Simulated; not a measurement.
**Molecular dynamics of CH6BCl**

Input:

```yaml
crystal:
  periodic: [false, false, false]
  atoms:
    - { symbol: B, position_ang: [0.049576, 0.154931, 0.064853] }
    - { symbol: H, position_ang: [0.11982, -0.233741, 1.291779] }
    - { symbol: C, position_ang: [1.390253, 0.004985, -0.747526] }
    - { symbol: H, position_ang: [1.530271, -1.073828, -0.98626] }
    - { symbol: H, position_ang: [1.340352, 0.542598, -1.716738] }
    - { symbol: H, position_ang: [2.291787, 0.344527, -0.20042] }
    - { symbol: H, position_ang: [-1.067994, -0.028502, -0.365933] }
    - { symbol: Cl, position_ang: [-0.084834, 2.274294, 0.793865] }
    - { symbol: H, position_ang: [0.04357, 0.937937, 1.395278] }
basis:
  gaussian: { orbitals: def2-SVP }
hamiltonian:
  xc: revpbe
  dispersion: d4
md:
  timestep: 0.5
  n_steps: 200
  ensemble: nve
  temperature: 300.0
  initial_velocities: maxwell_boltzmann
  seed: 4835
```

Launched with:

```bash
$ dft run input.yaml --threads 1 --pin off --max-ram 2048MiB --backend cpu --events-out ev --progress --plain --runs-dir out
```

It starts at the highest image of a converged band, a first-order saddle point between two minima.

Output, in part (step lines, the closing report, with atoms numbered from 0):

```
md step     0: t =     0.00 fs  T =   300.0 K  F+E_penalty+E_count = -14325.44138476 eV  E_kin = 0.271446 eV  conserved = -14325.16993877 eV  (26 SCF iters)
[... lines left out ...]
Total energy: -14326.24022632 eV, -526.4796176429 hartree
Atom 0 at    -0.016741     0.884432    -0.444128 Å, force     0.261076     0.477276     1.168102 eV/Å
Atom 1 at     1.023099    -4.210058     5.426504 Å, force     0.255869    -1.003551    -0.038351 eV/Å
Atom 2 at     1.324655     0.123060    -0.692962 Å, force    -0.745946    -0.012624     0.142481 eV/Å
Atom 3 at     1.304473    -0.587364     0.179531 Å, force     0.156528     0.083925    -0.139401 eV/Å
Atom 4 at     1.111534    -0.513255    -1.575779 Å, force     0.755923    -0.015263    -0.178726 eV/Å
Atom 5 at     2.278908     0.698627    -0.657421 Å, force    -0.285865    -0.280092    -0.242870 eV/Å
Atom 6 at    -1.096218     0.453496    -0.761865 Å, force    -0.182240    -0.017538    -0.289306 eV/Å
Atom 7 at    -0.087444     2.285719     0.686330 Å, force     0.040561    -0.235940    -0.460078 eV/Å
Atom 8 at     1.220624    -4.984538     5.396837 Å, force    -0.255906     1.003807     0.038149 eV/Å
Dipole moment:     0.143530    -0.215826    -0.112243 e Å
```

The steps, from the saved trajectory:

| time (fs) | T (K) | potential energy less start (eV) | conserved less start (meV/atom) |
| --- | --- | --- | --- |
| 0.0 | 300 | 0.000 | 0.00 |
| 3.0 | 185 | 0.105 | 0.13 |
| 6.0 | 198 | 0.093 | 0.07 |
| 9.0 | 199 | 0.092 | 0.12 |
| 12.0 | 325 | -0.022 | 0.03 |
| 15.0 | 389 | -0.080 | 0.10 |
| 18.0 | 508 | -0.188 | 0.10 |
| 21.0 | 712 | -0.372 | 0.04 |
| 24.0 | 811 | -0.461 | 0.13 |
| 27.0 | 980 | -0.615 | 0.00 |
| 30.0 | 980 | -0.615 | 0.09 |
| 33.0 | 1064 | -0.691 | 0.06 |
| 36.0 | 998 | -0.630 | 0.14 |
| 39.0 | 1075 | -0.701 | -0.06 |
| 42.0 | 1002 | -0.635 | 0.06 |
| 45.0 | 1096 | -0.719 | 0.09 |
| 48.0 | 1187 | -0.802 | 0.09 |
| 51.0 | 1281 | -0.888 | -0.02 |
| 54.0 | 1225 | -0.836 | 0.02 |
| 57.0 | 1091 | -0.715 | 0.11 |
| 60.0 | 1024 | -0.655 | 0.06 |
| 63.0 | 948 | -0.585 | 0.10 |
| 66.0 | 1076 | -0.703 | -0.05 |
| 69.0 | 1039 | -0.668 | 0.11 |
| 72.0 | 1139 | -0.758 | 0.07 |
| 75.0 | 1084 | -0.708 | 0.14 |
| 78.0 | 1221 | -0.834 | -0.08 |
| 81.0 | 1183 | -0.798 | 0.02 |
| 84.0 | 1107 | -0.729 | 0.10 |
| 87.0 | 1033 | -0.663 | 0.06 |
| 90.0 | 948 | -0.585 | 0.10 |
| 93.0 | 1091 | -0.716 | -0.03 |
| 96.0 | 1090 | -0.714 | 0.09 |
| 99.0 | 1168 | -0.784 | 0.06 |

All steps were run. The conserved energy stayed within 0.2 meV per atom of its start (net change 0.0067 meV per atom), so the integration is sound. The kinetic energy rose, since the run started high on the potential surface and went downhill. It ends in pieces (CH4BCl + H2), so much of that is their flight and rotation, not heat. A run of 0.1 ps of so small a system gives no equilibrium averages. The orbitals stay closed-shell, which can raise the energy where a bond breaks towards radicals; this wasn't checked here.

Between its relaxed ends the band would form B1–Cl8, H2–H9 and break B1–H2, Cl8–H9. These pairs go: B1–Cl8 2.25 → 1.80 Å, H2–H9 1.18 → 0.80 Å, B1–H2 1.29 → 7.84 Å, Cl8–H9 1.47 → 8.76 Å. In the last frame they stand as after the step (other bonds may differ from the relaxed reactants and products). It ends as CH4BCl + H2. Pairs count as bonded within 1.25 times the sum of covalent radii (0.12 Å more for H–H).

Last frame:

```xyz
9
Properties=species:S:1:pos:R:3
B -0.017 0.884 -0.444
H 1.023 -4.210 5.426
C 1.325 0.123 -0.693
H 1.304 -0.587 0.179
H 1.111 -0.513 -1.576
H 2.279 0.699 -0.657
H -1.096 0.454 -0.762
Cl -0.087 2.286 0.686
H 1.221 -4.984 5.397
```

Run time: 5.8 min on 1 thread of Arm Neoverse V1, with other jobs on the host, peak memory 0.14 GiB.
